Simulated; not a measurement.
The input, for the program:

```yaml
crystal:
  periodic: [false, false, false]
  atoms:
    - {symbol: Li, position_ang: [0.000000, 0.000000, 3.886933]}
    - {symbol: Mg, position_ang: [0.000000, 0.000000, 1.097033]}
    - {symbol: H, position_ang: [0.000000, 0.000000, -4.983967]}
basis:
  gaussian: {orbitals: cc-pVTZ}
magnetization: {spin_polarized: true, initial_magnetization: 0}
hamiltonian: {xc: {name: B3LYP}}
```

```sh
$ dft run in.yaml --threads 1 --pin off --events-out ev --progress --plain --max-ram 2393MiB
```

Log:

```
462 factors; their error is unknown
mean field evaluation 1: about -5658.3919 eV, gradient 1.1e1 eV
mean field evaluation 2: about -5649.2667 eV, gradient 8.8e0 eV
mean field evaluation 4: about -5658.6963 eV, gradient 9.0e0 eV
mean field evaluation 8: about -5659.6163 eV, gradient 6.1e0 eV
mean field evaluation 16: about -5661.8067 eV, gradient 1.8e-5 eV
mean field evaluation 32: about -5662.6202 eV, gradient 1.2e-5 eV
mean field evaluation 64: about -5662.5605 eV, gradient 2.4e-1 eV
mean field evaluation 96: about -5662.0229 eV, gradient 2.7e0 eV
mean field -5662.62015298 eV, -208.0974523603 hartree, gradient 1.2e-5 eV, S^2 0.938540; 11 other end points of the search recorded, 0 dependent functions left out
reference -5662.62041286 eV, -208.0974619105 hartree; 8, 8 occupied and 70, 70 virtual orbitals, 462 factors
Total energy: -5662.62041286 eV, -208.0974619105 hartree
```

Ran on 1 thread of Arm Neoverse V2, shared host: 12 s wall, 0.2 GiB peak host memory.
